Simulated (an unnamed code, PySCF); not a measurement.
Species: C$_{4}$H$_{2}$FS (charge 0, doublet). SMILES: c1c(cs[c]1)F
Geometry: optimised at B3LYP-D3(BJ)/def2-TZVP (unnamed code).

Wanted: enthalpy of formation at 298 K, in kcal/mol. Terms: six Cartesian d functions in 6-31G* and its kin unless marked 5d; UHF or UKS for open shells; dispersion terms only where a functional's name holds one; no spin-orbit coupling; non-relativistic. First-principles rows: single points at B3LYP-D3(BJ) geometries (unnamed code), with unscaled harmonic terms from B3LYP/6-31G* (unnamed code) at its own minima, enthalpies of formation by atomisation with measured atoms.

```
species     coefficient  E at M06-2X/6-31G* (5d) (PySCF), Eh  E at PBE/def2-TZVPD (unnamed code), Eh  H(298 K) - E, kcal/mol
----------  -----------  -----------------------------------  --------------------------------  ----------------------
Fc1c[c]sc1           +1                           -651.39613                        -651.21171                   32.61
C atom               -4                            -37.82757                         -37.79605                       -
F atom               -1                            -99.68153                         -99.67049                       -
H atom               -2                             -0.49667                          -0.49962                       -
S atom               -1                           -398.06109                        -397.93910                       -
```

The atoms take no thermal term, since their enthalpies of formation at 0 K are used: the result is the sum of coefficient times E, plus the molecule's thermal term, plus number times (enthalpy of formation minus H(298) - H(0)) over the atoms. Measured values of the atoms (G2/97 table in ASE), kcal/mol:

```json
[
 {"atom": "C", "number": "4", "enthalpy of formation of the gas at 0 K": "169.98", "H(298) - H(0) of the element's standard state": "0.25"},
 {"atom": "F", "number": "1", "enthalpy of formation of the gas at 0 K": "18.47", "H(298) - H(0) of the element's standard state": "1.05"},
 {"atom": "H", "number": "2", "enthalpy of formation of the gas at 0 K": "51.63", "H(298) - H(0) of the element's standard state": "1.01"},
 {"atom": "S", "number": "1", "enthalpy of formation of the gas at 0 K": "65.66", "H(298) - H(0) of the element's standard state": "1.05"}
]
```

 1 Eh = 627.5095 kcal/mol.

Problem. Compute it at each level from the table.

Solution. 
- M06-2X/6-31G* (5d): the sum of coefficient times E is -1.34989 Eh, or -847.07 kcal/mol; the thermal terms add 32.61; the atoms' measured terms add 862.19. Result: 47.7 kcal/mol.
- PBE/def2-TZVPD: the sum of coefficient times E is -1.41868 Eh, or -890.24 kcal/mol; the thermal terms add 32.61; the atoms' measured terms add 862.19. Result: 4.6 kcal/mol.
